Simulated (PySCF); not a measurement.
# CH2F (SMILES [CH2]F): levels of theory compared

We compute a comparison of 4 runs (UB2PLYP/STO-6G, UB3LYP/STO-6G, UPBE0/STO-6G, RPA/STO-6G) of CH2F. The job is set up through a Python script.

The calculation is run with PySCF 2.14.0.

## (1) Starting point

CH2F has 4 atoms, charge 0, and is taken as a doublet. SMILES: `[CH2]F`. The start is not the relaxed shape.

Bond lengths: C1–F2 1.331 Å, C1–H3 1.082 Å. Angles: F2–C1–H3 115.1°. A long contact: C1–H4 1.298 Å.

## (2) The energy at UB2PLYP/STO-6G (run 1)

File run.py:

```python
from pyscf import gto, dft, mp

system = gto.M(
    atom=[
    ('C', (-0.041518, 0.152578, -0.181110)),
    ('F', (0.938582, 0.904178, 0.314590)),
    ('H', (-0.958318, 0.682478, -0.402510)),
    ('H', (0.027000, -1.108700, 0.119000)),
],
    spin=1,
    max_memory=1860,
    basis='sto-6g',
    verbose=4,
)

myscf = dft.UKS(system)
myscf.xc = '0.53*HF + 0.47*B88, 0.73*LYP'
myscf.grids.level = 5
myscf.conv_tol = 1e-10
myscf.kernel()
if not myscf.converged:
    myscf = myscf.newton().run(myscf.mo_coeff, myscf.mo_occ)

pt = mp.MP2(myscf, frozen=2).run()
e_tot = myscf.e_tot + 0.27 * pt.e_corr
print('PT2 part  %.8f' % (0.27 * pt.e_corr))
print(f'total energy: {e_tot:.8f} hartree')
```

The run is started by

```console
$ OMP_NUM_THREADS=1 python run.py
```

Standard output:

```text
PySCF version 2.14.0

[... 96 lines left out ...]
converged SCF energy = -138.223721594849  <S^2> = 0.75644627  2S+1 = 2.0064359
[... 1 line left out ...]
******** <class 'pyscf.mp.ump2.UMP2'> ********
nocc = (np.int64(7), np.int64(6)), nmo = (10, 10)
frozen orbitals 2
E(UMP2) = -138.309682044432  E_corr = -0.085960449583048
E(SCS-UMP2) = -138.31584141344  E_corr = -0.0921198185902852
E_corr(same-spin) = -0.0127300625877374
E_corr(oppo-spin) = -0.0732303869953106
PT2 part  -0.02320932
total energy: -138.24693092 hartree
```

Run time: 5.1 s. Hardware: 1 thread of AMD EPYC 7B13 (Zen 3), shared host; peak memory 0.17 GiB.

## (3) A single-point energy at UB3LYP/STO-6G (run 2)

File calc.py:

```python
from pyscf import gto, dft

mol = gto.M(
    atom=[
    ('C', (-0.041518, 0.152578, -0.181110)),
    ('F', (0.938582, 0.904178, 0.314590)),
    ('H', (-0.958318, 0.682478, -0.402510)),
    ('H', (0.027000, -1.108700, 0.119000)),
],
    basis='sto-6g',
    verbose=3,
    max_memory=1860,
    spin=1,
)

mf = dft.UKS(mol, xc='b3lyp')
mf.conv_tol = 1e-10
mf.grids.level = 5
mf.kernel()
if not mf.converged:
    mf = mf.newton().run(mf.mo_coeff, mf.mo_occ)

e_tot = mf.e_tot
print('E(%s) = %.9f' % ('B3LYP', e_tot))
```

The run is started by

```console
$ OMP_NUM_THREADS=1 python calc.py
```

Standard output:

```text
converged SCF energy = -138.425797889684  <S^2> = 0.75300566  2S+1 = 2.0030034
E(B3LYP) = -138.425797890
```

Run time: 5.1 s. Hardware: 1 thread of AMD EPYC 7B13 (Zen 3), shared host; peak memory 0.17 GiB.

Run 3 isn't shown in full; the table further down has it.

## (4) A single-point energy at RPA/STO-6G (run 4)

File calc.py:

```python
from pyscf import gto, scf
from pyscf.gw.urpa import URPA

molecule = gto.Mole()
molecule.atom = '''
C     -0.078458     0.288331    -0.342248
F      1.773663     1.708649     0.594489
H     -1.810959     1.289697    -0.760634
H      0.051023    -2.095139     0.224877
'''
molecule.verbose = 3
molecule.basis = 'sto-6g'
molecule.charge = 0
molecule.max_memory = 1860
molecule.spin = 1
molecule.unit = 'bohr'
molecule.build()

calc0 = scf.UHF(molecule)
calc0.conv_tol = 1e-10
calc0.kernel()
if not calc0.converged:
    calc0 = calc0.newton().run(calc0.mo_coeff, calc0.mo_occ)

rpa = URPA(calc0, frozen=2)
rpa.kernel()
e_exx = calc0.e_tot
etot = e_exx + rpa.e_corr
print('E(%s) = %.9f' % ('RPA', etot))
```

The run is started by

```console
$ OMP_NUM_THREADS=1 python calc.py
```

Standard output:

```text
converged SCF energy = -137.809054708588  <S^2> = 0.76917699  2S+1 = 2.0190859

WARN: Even tempered Gaussians are generated as DF auxbasis for  H F C

E(URPA) = -137.892624248554  E_corr = -0.0843341485015588  E_hf = -137.808290100053
E(RPA) = -137.893388857
```

It took 1.4 s on 1 thread of AMD EPYC 7B13 (Zen 3), shared host; peak memory 0.12 GiB.

## (5) The series

```tsv
run	level	frozen core orbitals	integration grid	energy (Eh)	dipole moment (D) of the reference	HOMO energy (eV)	LUMO energy (eV)	wall time
1	UB2PLYP/STO-6G	2	5	-138.246931	0.70	-5.25	4.62	5.1 s
2	UB3LYP/STO-6G	–	5	-138.425798	0.47	-2.95	2.07	5.1 s
3	UPBE0/STO-6G	–	5	-138.301292	0.53	-3.28	2.62	5.4 s
4	RPA/STO-6G	2	–	-137.893389	0.97	-8.54	8.71	1.4 s
```

## (6) Results

```
                                                         quantity          value
                                              run 4: total energy  -137.89339 Eh
                      run 4: dipole moment (Hartree–Fock density)         0.97 D
run 4: HOMO energy (Hartree–Fock orbitals) (highest over α and β)       -8.54 eV
 run 4: LUMO energy (Hartree–Fock orbitals) (lowest over α and β)        8.71 eV
                          run 4: RPA correlation energy (valence)      -84.3 mEh
                                                      run 4: ⟨S²⟩          0.769
```

What this shows: Among the runs that give it from their own density at one geometry, the dipole moment runs from 0.47 D (UB3LYP/STO-6G) to 0.70 D (UB2PLYP/STO-6G). A double hybrid's value is that of its SCF part. Totals of different functionals can't be ranked against each other. All runs together took 17 s, the longest 5.4 s.
